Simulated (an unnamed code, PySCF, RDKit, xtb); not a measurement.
**CH5LiSi: a search for the lowest isomer**

Given the formula CH5LiSi and nothing else, which arrangement of the atoms is the most stable in the gas at 298.15 K, and what are its properties?

Plan: many cheap relaxations first (GFN2-xTB), then density-functional screening, relaxation at B3LYP/6-31G*, vibrations and a final energy. The numbers are computed, not measured.

7 further runs of the same task are left out: 7 set aside as unsound or not needed.

### Step 1. Possible bonding patterns

All bonding patterns within simple valence rules are listed by program: one Lewis structure each, at most two rings and one unusual centre or charged pair. O–O, O–halogen and N–halogen bonds and N–N–N chains are not drawn. That gives 5 candidates.

```csv
label,SMILES,spin
c011,[CH3][Li-][SiH2+],singlet
c090,[Li][SiH2]C,singlet
c112,[CH2+][Li-][SiH3],singlet
c463,[LiH-][SiH+]C,singlet
c551,[Li][CH2][SiH3],singlet
```

Candidates are built by distance geometry, with a force field where one applies, in up to four conformers (letters a to d). 10 starts with atoms placed at random are added, to find patterns that the rules miss.

### Step 2. First filter: tight binding

All 15 starts are relaxed the same way. One of them, c904 (atoms placed at random), in full:

start.xyz

```xyz
8
c904
C     -2.265230    -0.351680     0.033900
Li    -0.012700    -1.478040    -0.788650
Si     1.454860     1.179150     0.138220
H     -0.195240    -1.801320     0.746780
H      0.571400     1.158400     1.872150
H      1.597060    -1.285810    -0.024950
H     -0.020830     2.345900     0.032780
H     -1.521460    -1.333590     0.155750
```

Started as:

```console
$ xtb start.xyz --gfn 2 --opt
```

The log of the run (excerpt; [...] marks lines left out):

```text
* xtb version 6.7.1
[...]
          :  # basis functions                  23          :
[...]
          :  # electrons                        14          :
[...]
          :  Hamiltonian                  GFN2-xTB          :
[...]
          :  net charge                          0          :
          :  unpaired electrons                  0          :
[...]
   *** convergence criteria satisfied after 40 iterations ***
[...]
   *** GEOMETRY OPTIMIZATION CONVERGED AFTER 33 ITERATIONS ***
[...]
   *** convergence criteria satisfied after 3 iterations ***
[...]
         ::                     SUMMARY                     ::
         :::::::::::::::::::::::::::::::::::::::::::::::::::::
         :: total energy              -6.644077111809 Eh    ::
         :: gradient norm              0.000805350523 Eh/a0 ::
         :: HOMO-LUMO gap              2.817578206857 eV    ::
         ::.................................................::
         :: SCC energy                -6.742728622352 Eh    ::
         :: -> isotropic ES            0.027684197517 Eh    ::
         :: -> anisotropic ES          0.005073360928 Eh    ::
         :: -> anisotropic XC         -0.013841275348 Eh    ::
         :: -> dispersion             -0.003901826000 Eh    ::
         :: repulsion energy           0.098651510543 Eh    ::
         :: add. restraining           0.000000000000 Eh    ::
         :: total charge               0.000000000000 e     ::
         :::::::::::::::::::::::::::::::::::::::::::::::::::::
[...]
         7        2.0000           -0.3488136              -9.4917 (HOMO)
         8                         -0.2452695              -6.6741 (LUMO)
[...]
          | TOTAL ENERGY               -6.644077111809 Eh   |
          | GRADIENT NORM               0.000805350523 Eh/α |
          | HOMO-LUMO GAP               2.817578206857 eV   |
           -------------------------------------------------
[...]
```

### Step 3. The minima found

15 of the 15 relaxations converged; 4 ended on a minimum already found. 11 distinct structures remain:

| label | start | SMILES after | spin | energy (kcal/mol) | note |
| --- | --- | --- | --- | --- | --- |
| c463a | drawn | [H]1[LiH][SiH][CH2]1 ‡ | singlet | 0.0 | bonds changed |
| c264 | random | [LiH]1[CH3][SiH]1 ‡ | singlet | 0.0 |  |
| c129 | random | [LiH]1[CH2][SiH2]1 ‡ | singlet | 9.9 |  |
| c090a | drawn | [Li][SiH2]C | singlet | 13.9 |  |
| c112a | drawn and random | [Li][CH2][SiH3] | singlet | 18.5 | bonds changed |
| c165 | random | [H][H].[LiH]1[CH2][Si]1 ‡ | singlet | 40.9 | fell apart |
| c011a | drawn | [CH3][Li][SiH2] ‡ | singlet | 45.2 |  |
| c617 | random | [CH3][Li][SiH2] ‡ | singlet | 45.2 |  |
| c140 | random | [CH3][Li][SiH2] ‡ | singlet | 45.5 |  |
| c927 | random | [H][H].[LiH]1[CH][SiH]1 ‡ | singlet | 75.6 | loosely bound |
| c735 | random | [H][H].[LiH]1[CH][SiH]1 ‡ | singlet | 75.6 | fell apart |

‡ marks the bonded skeleton alone, with all bonds drawn single: no Lewis structure was assigned that passes a check against the bond lengths.

### Step 4. Screening with a density functional

A choice of the minima (the low ones first, few conformers of a pattern, up to a cap) and the lowest that fell apart get a single point at r2SCAN-D4/def2-SVP on the tight-binding geometry, and one at HF/STO-3G for comparison. The lowest singlets are also tried as triplets at the same geometry (label ending in t). The first, c463a:

input.yaml

```yaml
crystal:
  periodic: [false, false, false]
  atoms:
    - {symbol: C, position_ang: [-0.885605, -1.406458, 0.344940]}
    - {symbol: Li, position_ang: [-2.797767, -0.094569, 0.991319]}
    - {symbol: Si, position_ang: [-2.422585, -2.014499, -0.597543]}
    - {symbol: H, position_ang: [-3.850868, 0.683019, 1.532439]}
    - {symbol: H, position_ang: [-1.705864, -2.796952, -1.650542]}
    - {symbol: H, position_ang: [-0.051140, -2.107780, 0.340557]}
    - {symbol: H, position_ang: [-1.107135, -1.180598, 1.388415]}
    - {symbol: H, position_ang: [-0.533391, -0.484772, -0.121361]}
basis:
  gaussian: {orbitals: def2-SVP}
hamiltonian: {xc: {name: r2SCAN}, dispersion: d4}
scf: {lower_state_search: off}
```

Started as:

```console
$ dft run input.yaml --threads 1 --pin off --max-ram 2610MiB --events-out events.jsonl --progress --plain --runs-dir runs
```

The log of the run (excerpt; [...] marks lines left out):

```text
Warning: RAYON_NUM_THREADS=1 ignored (pool sized by the plan → 1); use --threads N
Functional definition: r2SCAN
  name "r2SCAN"
[...]
780 factors; their error is unknown
[...]
mean field -9192.20524003 eV, -337.8073118704 hartree, gradient 2.2e-6 eV, S^2 0.000000; 0 other end points of the search recorded, 0 dependent functions left out
reference -9192.20526261 eV, -337.8073127006 hartree; 14, 14 occupied and 52, 52 virtual orbitals, 780 factors
Total energy: -9192.23702342 eV, -337.8084798888 hartree
Checks for a lower state left out: stability, starts, cluster_reference, orbital_swaps, neighbouring_geometries, increment
```

It took 3 s on 1 thread of Arm Neoverse V1, shared host.

Relative energies in kcal/mol, each column from its lowest structure that stays in one piece:

```
 label                     SMILES     spin  GFN2-xTB  HF/STO-3G  r2SCAN-D4/def2-SVP
 c090a                [Li][SiH2]C  singlet      13.9        0.0                 0.0
 c112a            [Li][CH2][SiH3]  singlet      18.5       20.4                 0.7
  c129       [LiH]1[CH2][SiH2]1 ‡  singlet       9.9       48.7                51.1
c090at                [Li][SiH2]C  triplet         –          –                57.8
 c463a     [H]1[LiH][SiH][CH2]1 ‡  singlet       0.0       44.6                64.5
  c264        [LiH]1[CH3][SiH]1 ‡  singlet       0.0       44.8                65.4
c112at            [Li][CH2][SiH3]  triplet         –          –                70.2
  c165  [H][H].[LiH]1[CH2][Si]1 ‡  singlet      40.9       88.4                89.2
 c129t       [LiH]1[CH2][SiH2]1 ‡  triplet         –          –                99.5
```

‡ marks the bonded skeleton alone, with all bonds drawn single: no Lewis structure was assigned that passes a check against the bond lengths.

### Step 5. Relaxing the best candidates

3 candidates are relaxed at B3LYP/6-31G* (chosen among the lowest in one piece). The first, c090a:

input.yaml

```yaml
crystal:
  periodic: [false, false, false]
  atoms:
    - {symbol: C, position_ang: [-0.969145, -1.646060, 0.004020]}
    - {symbol: Li, position_ang: [-2.045128, -1.107708, 2.776302]}
    - {symbol: Si, position_ang: [-2.527603, -0.608507, 0.432012]}
    - {symbol: H, position_ang: [-2.274910, 0.653769, -0.314861]}
    - {symbol: H, position_ang: [-3.554277, -1.209724, -0.462071]}
    - {symbol: H, position_ang: [-1.084406, -2.674304, 0.353810]}
    - {symbol: H, position_ang: [-0.084100, -1.230068, 0.491038]}
    - {symbol: H, position_ang: [-0.762046, -1.689090, -1.061119]}
basis:
  gaussian:
    orbitals: 6-31G_st_-spherical.json
hamiltonian:
  xc: {name: B3LYP}
scf:
  lower_state_search: off
relax:
  f_tol: 0.003
```

The basis set 6-31G* is read from a file made from the Basis Set Exchange's data (not shown).

Started as:

```console
$ dft run input.yaml --threads 1 --pin off --max-ram 2610MiB --events-out events.jsonl --progress --plain --runs-dir runs
```

The log of the run (excerpt; [...] marks lines left out):

```text
Warning: RAYON_NUM_THREADS=1 ignored (pool sized by the plan → 1); use --threads N
[...]
Functional definition: B3LYP
  name "B3LYP"
[...]
662 factors; integrals over basis functions are off by at most 6.1e-4 eV
[...]
mean field -9200.36095553 eV, -338.1070288870 hartree, gradient 4.4e-6 eV, S^2 0.000000; 0 other end points of the search recorded, 0 dependent functions left out
[...]
Atom 4 at    -3.544983    -1.274538    -0.214938 Å, force     0.000046     0.000074    -0.000131 eV/Å
Atom 5 at    -0.907708    -2.774587     0.124588 Å, force    -0.000099     0.000238     0.000023 eV/Å
Atom 6 at     0.094707    -1.322589     0.239944 Å, force    -0.000206     0.000117     0.000018 eV/Å
Atom 7 at    -0.801510    -1.662068    -1.250465 Å, force     0.000052    -0.000020     0.000194 eV/Å
Dipole moment:    -0.120760    -0.019232     1.293262 e Å
Checks for a lower state left out: stability, starts, cluster_reference, orbital_swaps, neighbouring_geometries, increment
```

Run time: 17 s. Hardware: 1 thread of Arm Neoverse V1, shared host.

Energy change by step (eV): 0.0000, -0.1087, -0.1731, -0.2186, -0.2409, -0.2257, -0.2432, -0.2435, -0.2435, -0.2435.

After the run. Bond lengths: C1–Si3 1.928 Å, Li2–Si3 2.487 Å, Si3–H4 1.511 Å, Si3–H5 1.511 Å, C1–H6 1.097 Å, C1–H7 1.097 Å, C1–H8 1.096 Å. Some angles: C1–Si3–Li2 119.0°, C1–Si3–H4 104.6°, C1–Si3–H5 104.6°, Li2–Si3–H4 112.7°, Li2–Si3–H5 112.7°, Si3–C1–H6 111.0°, Si3–C1–H7 111.0°, Si3–C1–H8 111.7°, H4–Si3–H5 101.4°, H6–C1–H7 107.4°.

### Step 6. The relaxed candidates

```csv
label,spin,r2SCAN-D4/def2-SVP (kcal/mol),"B3LYP/6-31G*, relaxed (kcal/mol)",time,note
c090a,singlet,0.0,0.0,17 s,
c112a,singlet,0.7,6.0,13 s,
c129,singlet,51.1,6.6,42 s,rearranged to [H]1[Li][CH2][SiH2]1 ‡
```

‡ marks the bonded skeleton alone, with all bonds drawn single: no Lewis structure was assigned that passes a check against the bond lengths.

c090a: Bond lengths: C1–Si3 1.928 Å, Li2–Si3 2.487 Å, Si3–H4 1.511 Å, Si3–H5 1.511 Å, C1–H6 1.097 Å, C1–H7 1.097 Å, C1–H8 1.096 Å. Some angles: C1–Si3–Li2 119.0°, C1–Si3–H4 104.6°, C1–Si3–H5 104.6°, Li2–Si3–H4 112.7°, Li2–Si3–H5 112.7°, Si3–C1–H6 111.0°, Si3–C1–H7 111.0°, Si3–C1–H8 111.7°, H4–Si3–H5 101.4°, H6–C1–H7 107.4°.

c112a: Bond lengths: C1–Li2 1.981 Å, C1–Si3 1.848 Å, C1–H4 1.101 Å, C1–H5 1.101 Å, Si3–H6 1.503 Å, Si3–H7 1.503 Å, Si3–H8 1.505 Å. Some angles: Li2–C1–Si3 109.5°, Li2–C1–H4 109.8°, Li2–C1–H5 109.8°, Si3–C1–H4 110.2°, Si3–C1–H5 110.2°, C1–Si3–H6 111.0°, C1–Si3–H7 111.0°, C1–Si3–H8 119.4°, H4–C1–H5 107.2°, H6–Si3–H7 105.3°.

c129: Bond lengths: C1–Li2 1.994 Å, C1–Si3 1.834 Å, Si3–H4 1.495 Å, C1–H5 1.095 Å, Si3–H6 1.560 Å, C1–H7 1.095 Å, Si3–H8 1.495 Å. Some angles: Li2–C1–Si3 83.4°, Li2–C1–H5 118.0°, Li2–C1–H7 117.8°, Si3–C1–H5 113.1°, Si3–C1–H7 113.1°, C1–Si3–H4 118.8°, C1–Si3–H6 105.3°, C1–Si3–H8 118.9°.

### Step 7. Are they minima? Harmonic frequencies

The lowest few in one piece go on as finalists. Harmonic vibrations at B3LYP/6-31G* test each finalist and give the zero-point energy and the thermal terms. The first, c090a:

input.yaml

```yaml
crystal:
  periodic: [false, false, false]
  atoms:
    - {symbol: C, position_ang: [-0.849056, -1.716136, -0.156594]}
    - {symbol: Li, position_ang: [-2.720081, -0.674996, 2.999348]}
    - {symbol: Si, position_ang: [-2.353601, -0.732866, 0.539892]}
    - {symbol: H, position_ang: [-2.219384, 0.646088, -0.062644]}
    - {symbol: H, position_ang: [-3.544983, -1.274538, -0.214938]}
    - {symbol: H, position_ang: [-0.907708, -2.774587, 0.124588]}
    - {symbol: H, position_ang: [0.094707, -1.322589, 0.239944]}
    - {symbol: H, position_ang: [-0.801510, -1.662068, -1.250465]}
basis:
  gaussian:
    orbitals: 6-31G_st_-spherical.json
scf:
  lower_state_search: "off"
hamiltonian:
  xc: {name: B3LYP}
magnetization:
  spin_polarized: false
  initial_magnetization: 0
phonons: {}
```

The basis set 6-31G* is read from a file made from the Basis Set Exchange's data (not shown).

Started as:

```console
$ dft run input.yaml --threads 1 --pin off --max-ram 2610MiB --events-out events.jsonl --progress --plain --runs-dir runs
```

The log of the run (excerpt; [...] marks lines left out):

```text
Warning: RAYON_NUM_THREADS=1 ignored (pool sized by the plan → 1); use --threads N
[... 2 set-up lines as earlier in the session ...]
[...]
663 factors; integrals over basis functions are off by at most 5.0e-4 eV
[...]
mean field -9200.60446555 eV, -338.1159777152 hartree, gradient 3.9e-6 eV, S^2 0.000000; 0 other end points of the search recorded, 0 dependent functions left out
[...]
Atom 6 at     0.094707    -1.322589     0.239944 Å, force    -0.000180     0.000119     0.000038 eV/Å
Atom 7 at    -0.801510    -1.662068    -1.250465 Å, force     0.000068    -0.000031     0.000181 eV/Å
Dipole moment:    -0.120763    -0.019227     1.293247 e Å
Vibrations: 143.68 162.38 299.35 438.02 593.67 644.40 647.64 887.39 911.68 949.56 1308.33 1502.18 1504.35 2104.75 2104.86 3035.81 3106.89 3110.88 cm⁻¹, zero-point energy 1.454076 eV
Checks for a lower state left out: stability, starts, cluster_reference, orbital_swaps, neighbouring_geometries, increment
```

It took 68 s on 1 thread of Arm Neoverse V1, shared host.

### Step 8. c129 is a saddle point: moving off it

The lowest mode of c129 is imaginary, 68i cm⁻¹. The structure is pushed 0.25 Å along it and relaxed again.

input.yaml

```yaml
crystal:
  periodic: [false, false, false]
  atoms:
    - {symbol: C, position_ang: [-0.579502, -1.418136, -0.231270]}
    - {symbol: Li, position_ang: [-0.901828, -0.984496, 1.689644]}
    - {symbol: Si, position_ang: [0.629001, -0.059891, -0.124775]}
    - {symbol: H, position_ang: [0.600271, 1.151932, -1.038968]}
    - {symbol: H, position_ang: [-1.469005, -1.167968, -0.849483]}
    - {symbol: H, position_ang: [0.381438, 0.619591, 1.273067]}
    - {symbol: H, position_ang: [-0.150907, -2.366987, -0.598295]}
    - {symbol: H, position_ang: [2.069779, -0.526111, 0.012675]}
basis:
  gaussian: {orbitals: 6-31G_st_-spherical.json}
hamiltonian: {xc: {name: B3LYP}}
scf: {lower_state_search: off}
relax: {f_tol: 0.003}
```

The basis set 6-31G* is read from a file made from the Basis Set Exchange's data (not shown).

Started as:

```console
$ dft run input.yaml --threads 1 --pin off --max-ram 2610MiB --events-out events.jsonl --progress --plain --runs-dir runs
```

The log of the run (excerpt; [...] marks lines left out):

```text
Warning: RAYON_NUM_THREADS=1 ignored (pool sized by the plan → 1); use --threads N
[...]
[... 2 set-up lines as earlier in the session ...]
[...]
660 factors; integrals over basis functions are off by at most 6.3e-4 eV
[...]
mean field -9200.29879300 eV, -338.1047444563 hartree, gradient 2.3e-6 eV, S^2 0.000000; 0 other end points of the search recorded, 0 dependent functions left out
[...]
Atom 4 at    -1.445391    -1.173538    -0.879330 Å, force     0.000401     0.000021     0.000442 eV/Å
Atom 5 at     0.412451     0.585521     1.273892 Å, force    -0.000951    -0.000129     0.000972 eV/Å
Atom 6 at    -0.157389    -2.366326    -0.553721 Å, force     0.000526     0.000436     0.000295 eV/Å
Atom 7 at     2.066952    -0.496974    -0.021339 Å, force     0.000658    -0.000241    -0.000068 eV/Å
Dipole moment:    -0.357002     0.016784     0.830513 e Å
Checks for a lower state left out: stability, starts, cluster_reference, orbital_swaps, neighbouring_geometries, increment
```

Wall time 21 s (1 thread of Arm Neoverse V1, shared host).

The energy changes by -0.01 kcal/mol.

### Step 9. Zero-point energy and free-energy terms

At 298.15 K and 1 atm, ideal gas, rigid rotor and harmonic oscillator:

```
label                  SMILES     spin  point group  lowest mode (cm⁻¹)  zero-point (kcal/mol)  G − E (kcal/mol)
c090a             [Li][SiH2]C  singlet           Cs                 144                   33.5              16.5
c112a         [Li][CH2][SiH3]  singlet           Cs                 119                   31.4              14.4
 c129  [H]1[Li][CH2][SiH2]1 ‡  singlet           C1                  93                   31.2              13.9
```

Chiral structures get −RT ln 2 for their mirror image.

‡ marks the bonded skeleton alone, with all bonds drawn single: no Lewis structure was assigned that passes a check against the bond lengths.

### Step 10. Energies at the top level

Each finalist gets a single point at CCSD(T)/def2-TZVPP.

c090a, CCSD(T)/def2-TZVPP:

input.yaml

```yaml
crystal:
  periodic: [false, false, false]
  atoms:
    - {symbol: C, position_ang: [-0.849056, -1.716136, -0.156594]}
    - {symbol: Li, position_ang: [-2.720081, -0.674996, 2.999348]}
    - {symbol: Si, position_ang: [-2.353601, -0.732866, 0.539892]}
    - {symbol: H, position_ang: [-2.219384, 0.646088, -0.062644]}
    - {symbol: H, position_ang: [-3.544983, -1.274538, -0.214938]}
    - {symbol: H, position_ang: [-0.907708, -2.774587, 0.124588]}
    - {symbol: H, position_ang: [0.094707, -1.322589, 0.239944]}
    - {symbol: H, position_ang: [-0.801510, -1.662068, -1.250465]}
basis:
  gaussian:
    orbitals: def2-TZVPP
correlation:
  method: ccsd_t
  frozen_orbitals: {Li: 0, C: 1, Si: 5, H: 0}
```

Started as:

```console
$ dft run input.yaml --threads 1 --pin off --max-ram 2610MiB --events-out events.jsonl --progress --plain --runs-dir runs
```

The log of the run (excerpt; [...] marks lines left out):

```text
Warning: RAYON_NUM_THREADS=1 ignored (pool sized by the plan → 1); use --threads N
Functional definition: HF
  name "HF"
[...]
949 factors; integrals over basis functions are off by at most 1.2e-3 eV
[...]
mean field -9174.77349110 eV, -337.1667069130 hartree, gradient 9.3e-6 eV, S^2 0.000000; 0 other end points of the search recorded, 0 dependent functions left out
6 core orbitals not correlated: weight in the atoms' cores, before any rotation towards them, 1.000 or more for the frozen orbitals, at most 0.000 for the correlated occupied ones
reference -9174.77349110 eV, -337.1667069130 hartree; 8, 8 occupied and 148, 148 virtual orbitals, 949 factors
second order -9.65914793 eV of doubles, -0.00000000 eV of singles
cycle   1  -10.46952935 eV  change   -8.1e-1 eV  update   7.2e-2
[...]
cycle   9  -10.81259065 eV  change   -1.3e-6 eV  update   1.3e-5
perturbative correction -0.36383800 eV, -0.0133708000 hartree
Total energy: -9185.94991975 eV, -337.5774330901 hartree
```

Wall time 29 s (1 thread of Arm Neoverse V1, shared host); peak memory 1.2 GiB.

### Step 11. c112a at CCSD(T)/def2-TZVPP

input.yaml

```yaml
crystal:
  periodic: [false, false, false]
  atoms:
    - {symbol: C, position_ang: [-2.468813, -0.810260, 0.694852]}
    - {symbol: Li, position_ang: [-3.613365, -2.404455, 0.963222]}
    - {symbol: Si, position_ang: [-0.885618, -1.315529, -0.113719]}
    - {symbol: H, position_ang: [-2.996666, -0.072795, 0.070888]}
    - {symbol: H, position_ang: [-2.265020, -0.329949, 1.664174]}
    - {symbol: H, position_ang: [-0.158453, -2.336029, 0.715809]}
    - {symbol: H, position_ang: [-1.144612, -1.988799, -1.432018]}
    - {symbol: H, position_ang: [0.152120, -0.270162, -0.421163]}
basis:
  gaussian:
    orbitals: def2-TZVPP
correlation:
  method: ccsd_t
  frozen_orbitals: {Li: 0, C: 1, Si: 5, H: 0}
```

Started as:

```console
$ dft run input.yaml --threads 1 --pin off --max-ram 2610MiB --events-out events.jsonl --progress --plain --runs-dir runs
```

The log of the run (excerpt; [...] marks lines left out):

```text
Warning: RAYON_NUM_THREADS=1 ignored (pool sized by the plan → 1); use --threads N
[... 2 set-up lines as earlier in the session ...]
[...]
953 factors; integrals over basis functions are off by at most 8.2e-4 eV
[...]
mean field -9174.55765089 eV, -337.1587749316 hartree, gradient 5.8e-6 eV, S^2 0.000000; 0 other end points of the search recorded, 0 dependent functions left out
6 core orbitals not correlated: weight in the atoms' cores, before any rotation towards them, 1.000 or more for the frozen orbitals, at most 0.000 for the correlated occupied ones
reference -9174.55765089 eV, -337.1587749316 hartree; 8, 8 occupied and 148, 148 virtual orbitals, 953 factors
second order -9.78839260 eV of doubles, -0.00000000 eV of singles
cycle   1  -10.50828106 eV  change   -7.2e-1 eV  update   6.9e-2
[...]
cycle  10  -10.84275541 eV  change    9.5e-6 eV  update   1.4e-5
perturbative correction -0.37260125 eV, -0.0136928435 hartree
Total energy: -9185.77300755 eV, -337.5709316870 hartree
```

Wall time 39 s (1 thread of Arm Neoverse V1, shared host); peak memory 1.2 GiB.

### Step 12. Free energies and the winner

Energies in kcal/mol from c090a; G adds the thermal terms to the CCSD(T)/def2-TZVPP energy.

```
label                  SMILES     spin  B3LYP/6-31G*  HF/def2-TZVPP  MP2/def2-TZVPP  CCSD(T)/def2-TZVPP    G  share at equilibrium     T1
c090a             [Li][SiH2]C  singlet           0.0            0.0             0.0                 0.0  0.0                93.0 %  0.011
 c129  [H]1[Li][CH2][SiH2]1 ‡  singlet           6.6            6.2             2.4                 4.4  1.9                 4.0 %  0.010
c112a         [Li][CH2][SiH3]  singlet           6.0            5.0             2.0                 4.1  2.0                 3.0 %  0.011
```

‡ marks the bonded skeleton alone, with all bonds drawn single: no Lewis structure was assigned that passes a check against the bond lengths.

Lowest found: c090a, `[Li][SiH2]C`, a singlet of point group Cs. Bond lengths: C1–Si3 1.928 Å, Li2–Si3 2.487 Å, Si3–H4 1.511 Å, Si3–H5 1.511 Å, C1–H6 1.097 Å, C1–H7 1.097 Å, C1–H8 1.096 Å. Some angles: C1–Si3–Li2 119.0°, C1–Si3–H4 104.6°, C1–Si3–H5 104.6°, Li2–Si3–H4 112.7°, Li2–Si3–H5 112.7°, Si3–C1–H6 111.0°, Si3–C1–H7 111.0°, Si3–C1–H8 111.7°, H4–Si3–H5 101.4°, H6–C1–H7 107.4°.

```xyz
8

C    -0.8491   -1.7161   -0.1566
Li   -2.7201   -0.6750    2.9993
Si   -2.3536   -0.7329    0.5399
H    -2.2194    0.6461   -0.0626
H    -3.5450   -1.2745   -0.2149
H    -0.9077   -2.7746    0.1246
H     0.0947   -1.3226    0.2399
H    -0.8015   -1.6621   -1.2505
```

(Continued in part 2 of 2.)
